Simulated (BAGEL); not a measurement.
**HF/def2-SVPD (density fitting with qzvpp-jkfit) run of BNH5F (SMILES [NH3+][BH2-]F)**

What is the vertical singlet–triplet gap of BNH5F at HF/def2-SVPD (density fitting with qzvpp-jkfit)? 

The calculation is run with BAGEL 1.2.2.

16 further runs of the same task are left out: 16 set aside as unsound or not needed.

### 1 The system as given

BNH5F has 8 atoms, charge 0, and is taken as a singlet. SMILES: `[NH3+][BH2-]F`. The coordinates come from a GFN2-xTB relaxation.

Bond lengths: N1–B2 1.679 Å, B2–F3 1.386 Å, N1–H4 1.015 Å, N1–H5 1.015 Å, N1–H6 1.013 Å, B2–H7 1.190 Å, B2–H8 1.191 Å. Some angles: N1–B2–F3 101.2°, N1–B2–H7 106.2°, N1–B2–H8 106.3°, F3–B2–H7 112.2°, F3–B2–H8 112.2°, B2–N1–H4 106.9°, B2–N1–H5 106.8°, B2–N1–H6 111.4°, H7–B2–H8 117.0°, H4–N1–H5 109.5°.

### 2 The energy at HF/def2-SVPD (density fitting with qzvpp-jkfit)

calc.json

```json
{ "bagel" : [

{
  "title" : "molecule",
  "basis" : "def2-svpd.json",
  "df_basis" : "qzvpp-jkfit",
  "angstrom" : true,
  "geometry" : [
    { "atom" : "N", "xyz" : [   -0.428710,    0.654160,   -0.301360 ] },
    { "atom" : "B", "xyz" : [    0.376980,   -0.651520,    0.381570 ] },
    { "atom" : "F", "xyz" : [    1.282920,   -0.962000,   -0.620650 ] },
    { "atom" : "H", "xyz" : [   -0.840330,    0.326110,   -1.168980 ] },
    { "atom" : "H", "xyz" : [    0.273320,    1.358140,   -0.504890 ] },
    { "atom" : "H", "xyz" : [   -1.138480,    1.018220,    0.322540 ] },
    { "atom" : "H", "xyz" : [    0.912890,   -0.237120,    1.359870 ] },
    { "atom" : "H", "xyz" : [   -0.438580,   -1.505990,    0.531890 ] }
  ]
},
{
  "title" : "hf"
},
{
  "title" : "print",
  "file" : "orbitals.molden",
  "orbitals" : true
}

]}
```

The basis set def2-SVPD is read from a file made from the Basis Set Exchange's data (not shown).

Run with:

```
$ BAGEL_NUM_THREADS=1 BAGEL calc.json > calc.out
```

The log of the run:

```text
* using 1 threads per process

  ===============================================================
  ===============================================================

  *** Geometry ***

  { "atom" : "N", "xyz" : [     -0.810144,      1.236183,     -0.569488 ] },
  { "atom" : "B", "xyz" : [      0.712389,     -1.231194,      0.721063 ] },
  { "atom" : "F", "xyz" : [      2.424367,     -1.817917,     -1.172859 ] },
  { "atom" : "H", "xyz" : [     -1.587994,      0.616259,     -2.209052 ] },
  { "atom" : "H", "xyz" : [      0.516500,      2.566513,     -0.954104 ] },
  { "atom" : "H", "xyz" : [     -2.151415,      1.924157,      0.609512 ] },
  { "atom" : "H", "xyz" : [      1.725112,     -0.448092,      2.569782 ] },
  { "atom" : "H", "xyz" : [     -0.828796,     -2.845909,      1.005126 ] },

  Number of auxiliary basis functions:      319

  Since a DF basis is specified, we compute 2- and 3-index integrals:
    o Being stored without compression. Storage requirement is 0.027 GB

  Number of basis functions:      103
  Number of electrons      :       26

    * METHOD: MOLECULE                             0.12

  *** RHF ***

  === Nuclear Repulsion ===
    76.4547787533

      * DIIS with orbital gradients will be used.

  === RHF iteration (def2-svpd.json) ===
      0       -181.13177211          0.02276521           0.03
      1       -181.31951021          0.01480781           0.03
      2       -181.40973961          0.00199112           0.03
      3       -181.41175931          0.00072765           0.03
      4       -181.41197284          0.00014495           0.03
      5       -181.41198573          0.00004006           0.03
      6       -181.41198658          0.00001138           0.03
      7       -181.41198669          0.00000192           0.03
      8       -181.41198670          0.00000057           0.03
      9       -181.41198670          0.00000023           0.03
     10       -181.41198670          0.00000006           0.03
     11       -181.41198670          0.00000002           0.03
     12       -181.41198670          0.00000000           0.03
    * SCF iteration converged.

    * Permanent dipole moment:
           (    1.334816,    -1.710964,     0.439321) a.u.

    * METHOD: HF                                   0.48

    * METHOD: PRINT                                0.03

  ===============================================================
```

Run time: 0.74 s. Hardware: 1 thread of Arm Neoverse V1, shared host; peak memory 0.092 GiB.

### 3 The triplet at the same level

job.json

```json
{ "bagel": [

{
  "title": "molecule",
  "basis": "def2-svpd.json",
  "df_basis": "qzvpp-jkfit",
  "angstrom": true,
  "geometry": [
    { "atom": "N", "xyz": [   -0.428710,    0.654160,   -0.301360 ] },
    { "atom": "B", "xyz": [    0.376980,   -0.651520,    0.381570 ] },
    { "atom": "F", "xyz": [    1.282920,   -0.962000,   -0.620650 ] },
    { "atom": "H", "xyz": [   -0.840330,    0.326110,   -1.168980 ] },
    { "atom": "H", "xyz": [    0.273320,    1.358140,   -0.504890 ] },
    { "atom": "H", "xyz": [   -1.138480,    1.018220,    0.322540 ] },
    { "atom": "H", "xyz": [    0.912890,   -0.237120,    1.359870 ] },
    { "atom": "H", "xyz": [   -0.438580,   -1.505990,    0.531890 ] }
  ]
},
{ "title": "uhf", "nopen": 2 },
{ "title": "print", "file": "orbitals.molden", "orbitals": true }

]}
```

The basis set def2-SVPD is read from a file made from the Basis Set Exchange's data (not shown).

Run with:

```
$ BAGEL_NUM_THREADS=1 BAGEL job.json > job.out
```

The log of the run:

```text
* using 1 threads per process

  ===============================================================
  ===============================================================

  *** Geometry ***

  { "atom" : "N", "xyz" : [     -0.810144,      1.236183,     -0.569488 ] },
  { "atom" : "B", "xyz" : [      0.712389,     -1.231194,      0.721063 ] },
  { "atom" : "F", "xyz" : [      2.424367,     -1.817917,     -1.172859 ] },
  { "atom" : "H", "xyz" : [     -1.587994,      0.616259,     -2.209052 ] },
  { "atom" : "H", "xyz" : [      0.516500,      2.566513,     -0.954104 ] },
  { "atom" : "H", "xyz" : [     -2.151415,      1.924157,      0.609512 ] },
  { "atom" : "H", "xyz" : [      1.725112,     -0.448092,      2.569782 ] },
  { "atom" : "H", "xyz" : [     -0.828796,     -2.845909,      1.005126 ] },

  Number of auxiliary basis functions:      319

  Since a DF basis is specified, we compute 2- and 3-index integrals:
    o Being stored without compression. Storage requirement is 0.027 GB

  Number of basis functions:      103
  Number of electrons      :       26

    * METHOD: MOLECULE                             0.12

  *** Open-shell HF ***

  === Nuclear Repulsion ===
    76.4547787533

      * DIIS with orbital gradients will be used.

  === UHF iteration (def2-svpd.json) ===
      0       -180.81424470          0.04469635           0.06
      1       -181.00309171          0.03522808           0.06
      2       -181.08229423          0.02078493           0.06
      3       -181.13903829          0.00196193           0.06
      4       -181.14110374          0.00098888           0.06
      5       -181.14164521          0.00036304           0.06
      6       -181.14194143          0.00021125           0.06
      7       -181.14206961          0.00010240           0.06
      8       -181.14210071          0.00004682           0.06
      9       -181.14210536          0.00001854           0.06
     10       -181.14210591          0.00001222           0.06
     11       -181.14210622          0.00000708           0.06
     12       -181.14210631          0.00000372           0.06
     13       -181.14210634          0.00000253           0.06
     14       -181.14210635          0.00000186           0.06
     15       -181.14210635          0.00000144           0.06
     16       -181.14210635          0.00000114           0.06
     17       -181.14210636          0.00000101           0.06
     18       -181.14210636          0.00000089           0.06
     19       -181.14210636          0.00000078           0.06
     20       -181.14210636          0.00000068           0.06
     21       -181.14210636          0.00000057           0.06
     22       -181.14210636          0.00000043           0.06
     23       -181.14210637          0.00000028           0.06
     24       -181.14210637          0.00000020           0.06
     25       -181.14210637          0.00000014           0.06
     26       -181.14210637          0.00000010           0.06
     27       -181.14210637          0.00000007           0.06
     28       -181.14210637          0.00000005           0.06
     29       -181.14210637          0.00000004           0.06
     30       -181.14210637          0.00000003           0.06
     31       -181.14210637          0.00000003           0.06
     32       -181.14210637          0.00000002           0.06
     33       -181.14210637          0.00000002           0.06
     34       -181.14210637          0.00000001           0.06
     35       -181.14210637          0.00000001           0.06
     36       -181.14210637          0.00000001           0.06
    * SCF iteration converged.

    * S^2 (UHF) is 2.0278

    * Permanent dipole moment:
           (   -0.217808,     0.458124,    -0.350211) a.u.

    * METHOD: UHF                                  2.42

    * METHOD: PRINT                                0.03

  ===============================================================
```

Wall time 2.7 s (1 thread of Arm Neoverse V1, shared host); peak memory 0.092 GiB.

### 4 Results

At HF/def2-SVPD (density fitting with qzvpp-jkfit):

```
                                        quantity          value
                           singlet: total energy  -181.41199 Eh
                          singlet: dipole moment         5.63 D
                            singlet: HOMO energy      -11.39 eV
                            singlet: LUMO energy        1.88 eV
                          singlet: HOMO–LUMO gap       13.27 eV
                           triplet: total energy  -181.14211 Eh
                          triplet: dipole moment         1.57 D
                                   triplet: ⟨S²⟩          2.028
vertical energy of the triplet above the singlet       7.344 eV
```

What this shows: At this shape the triplet lies 7.34 eV (169 kcal/mol) above the singlet.
